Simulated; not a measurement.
**What each rung costs, and what it gives**

The pair of HCl (SMILES Cl, atoms 1–2) and C3H6 (SMILES C1CC1, atoms 3–11), both closed shells, in one local arrangement (a lower one may exist), relaxed at PBE0-D4/def2-TZVP:

| atom | x (Å) | y (Å) | z (Å) |
| --- | --- | --- | --- |
| Cl1 | -0.0764 | -1.1644 | -3.0917 |
| H2 | -0.0465 | -0.7101 | -1.8844 |
| C3 | -0.0792 | -0.6456 | 0.4151 |
| C4 | 0.0335 | 0.5104 | 1.3551 |
| C5 | 0.0865 | 0.7578 | -0.1175 |
| H6 | 0.7630 | -1.3227 | 0.3416 |
| H7 | -1.0470 | -1.1207 | 0.3104 |
| H8 | 0.9520 | 0.6156 | 1.9181 |
| H9 | -0.8576 | 0.8175 | 1.8872 |
| H10 | -0.7692 | 1.2319 | -0.5825 |
| H11 | 1.0408 | 1.0302 | -0.5514 |

Interaction energies are counterpoise-corrected; the time is that of the whole pair.

Basis: as named in each row; cores frozen in the correlated methods. B3LYP uses VWN-RPA correlation. Extrapolation: Hartree–Fock as exp(−7.88 √X), correlation as X^−2.97.

Times are rough, for one single point on 4 threads of a shared host (Arm Neoverse V1).

The estimate by CCSD(T) at an estimated basis limit (MP2 extrapolated from triple and quadruple zeta, plus CCSD(T) − MP2 in triple zeta) is -13.7 kJ/mol.

| method | basis | time (s) | interaction energy (kJ/mol) | method less estimate |
| --- | --- | --- | --- | --- |
| HF | STO-3G | under 1 | 4.3 | 18.0 |
| PBE-D4 | STO-3G | under 1 | -12.2 | 1.5 |
| SPW92 | def2-SVP | under 1 | -21.0 | -7.3 |
| B3LYP-D4 | 6-31G | under 1 | -15.6 | -1.9 |
| PBE-D4 | def2-SVP | under 1 | -13.0 | 0.7 |
| PBE0-D4 | def2-SVP | under 1 | -12.3 | 1.4 |
| PBE-D4 | def2-TZVPPD | 2 | -15.9 | -2.2 |
| revPBE-D4 | def2-TZVPPD | 3 | -13.8 | -0.1 |
| CCSD(T) | def2-SVP | 3 | -2.4 | 11.3 |
| BLYP-D4 | def2-TZVPPD | 3 | -12.5 | 1.2 |
| wB97M-V | def2-SVP | 3 | -9.4 | 4.2 |
| HSE06-D4 | def2-TZVPPD | 3 | -15.0 | -1.4 |
| PBE0-D4 | def2-TZVPPD | 3 | -15.1 | -1.4 |
| B3LYP-D4 | def2-TZVPPD | 4 | -13.0 | 0.7 |
| r2SCAN-D4 | def2-TZVPPD | 5 | -16.1 | -2.4 |
| B2PLYP | def2-TZVPPD | 7 | -9.3 | 4.3 |
| wB97X-V | def2-TZVPPD | 9 | -13.0 | 0.7 |
| B97M-V | def2-TZVPPD | 11 | -13.5 | 0.2 |
| wB97M-V | def2-TZVPPD | 11 | -13.2 | 0.5 |
| MP2 | def2-QZVPPD | 31 | -15.5 | -1.8 |
| CCSD(T) | def2-TZVPPD | 190 | -11.9 | 1.8 |

The T1 diagnostic stays at or below 0.008.
